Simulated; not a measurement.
Si(SiH3)H3 (Si2H6). Total charge 0; singlet. Geometry relaxed at PBE-D4/def2-TZVP.

Cartesian coordinates in Å:
```
Si 0.135 0.824 -0.824
Si -0.135 -0.824 0.824
H 0.074 -0.238 2.185
H 0.857 -1.927 0.623
H -1.513 -1.404 0.760
H 1.504 1.422 -0.743
H -0.873 1.915 -0.638
H -0.048 0.233 -2.186
```

(1) Estimate the harmonic wavenumbers at RKS PBE-D4/def2-TZVP (unscaled). Is this a minimum?

Answers

(1) 133, 348, 348, 419, 602, 602, 803, 872, 900, 900, 914, 914, 2149, 2155, 2162, 2162, 2172, 2172 cm⁻¹. Yes, no mode is imaginary beyond noise. Zero-point energy 124.0 kJ/mol. Hardware: 2 threads of Intel Xeon Platinum 8375C on a shared host. Wall time 33 s.
